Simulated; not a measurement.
A run for the program: U-CCSD(T)/cc-pV(T+d)Z on Si2H6 (SMILES [SiH3][SiH3]), a point of a bond scan (R = 5.392 Å). Files ending in .json are basis or fitting sets from the Basis Set Exchange.

Input:
```yaml
crystal:
  periodic: [false, false, false]
  atoms:
    - {symbol: Si, position_ang: [-1.16818991, 0.09529470, -0.01499423]}
    - {symbol: Si, position_ang: [4.20548368, -0.34306092, 0.05397923]}
    - {symbol: H, position_ang: [-1.74824247, -0.84295055, -1.00657633]}
    - {symbol: H, position_ang: [-1.56707583, 1.47655437, -0.37970226]}
    - {symbol: H, position_ang: [-1.72749062, -0.22223836, 1.32155194]}
    - {symbol: H, position_ang: [4.60436960, -1.72432059, 0.41868726]}
    - {symbol: H, position_ang: [4.78553624, 0.59518433, 1.04556133]}
    - {symbol: H, position_ang: [4.76478439, -0.02552786, -1.28256694]}
basis:
  gaussian:
    orbitals: cc-pV_T+d_Z.json
correlation: {method: ccsd_t, electrons: outside_noble_gas}
scf: {omitted_lower_state_checks: [cluster_reference]}
magnetization: {spin_polarized: true, initial_magnetization: 0}
```

Output:

```
WARN dft: RAYON_NUM_THREADS=2 ignored (pool sized by the plan → 2); use --threads N
Functional definition: HF
these checks for a lower state are left out or cut short: cluster_reference
integrals: 0.69 GiB planned
925 factors; integrals over basis functions are off by at most 8.3e-4 eV
mean field: 0.57 GiB planned
mean field evaluation 1: about -15813.2728 eV, gradient 9.5e0 eV
mean field evaluation 2: about -15813.2695 eV, gradient 9.5e0 eV
mean field evaluation 4: about -15814.4722 eV, gradient 6.7e-1 eV
mean field evaluation 8: about -15814.4751 eV, gradient 4.7e-4 eV
mean field evaluation 16: about -15814.4751 eV, gradient 2.1e-5 eV
mean field evaluation 32: about -15817.5036 eV, gradient 1.3e0 eV
mean field evaluation 64: about -15813.9348 eV, gradient 3.7e-2 eV
mean field -15817.55581825 eV, -581.2844547962 hartree, gradient 4.1e-6 eV, S^2 1.004241; 8 other end points of the search recorded, 0 dependent functions left out
10 core orbitals not correlated
reference -15817.55581825 eV, -581.2844547962 hartree; 7, 7 occupied and 145, 145 virtual orbitals, 925 factors
second order -6.33549326 eV of doubles, -0.00000000 eV of singles
coupled cluster: 1.64 GiB planned
cycle   1  -7.34882137 eV  change    -1.0e0 eV  update   7.6e-2
cycle   2  -7.74486291 eV  change   -4.0e-1 eV  update   2.9e-2
cycle   3  -7.75999502 eV  change   -1.5e-2 eV  update   8.2e-3
cycle   4  -7.75863639 eV  change    1.4e-3 eV  update   2.5e-3
cycle   5  -7.75786034 eV  change    7.8e-4 eV  update   1.0e-3
cycle   6  -7.75794884 eV  change   -8.9e-5 eV  update   4.3e-4
cycle   7  -7.75813750 eV  change   -1.9e-4 eV  update   2.7e-4
cycle   8  -7.75817571 eV  change   -3.8e-5 eV  update   2.2e-4
cycle   9  -7.75811708 eV  change    5.9e-5 eV  update   1.7e-4
cycle  10  -7.75816452 eV  change   -4.7e-5 eV  update   8.8e-5
cycle  11  -7.75817474 eV  change   -1.0e-5 eV  update   3.1e-5
cycle  12  -7.75816833 eV  change    6.4e-6 eV  update   1.2e-5
cycle  13  -7.75816221 eV  change    6.1e-6 eV  update   4.5e-6
coupled cluster: 1.65 GiB planned
perturbative correction -0.19119311 eV, -0.0070262172 hartree
Total energy: -15825.50517357 eV, -581.5765882160 hartree
Checks for a lower state left out: cluster_reference
```

The calculation finished and met its thresholds. Its determinant has ⟨S²⟩ = 1.00, a mixture of spin states.

Cost: around 40 core-seconds (rough).
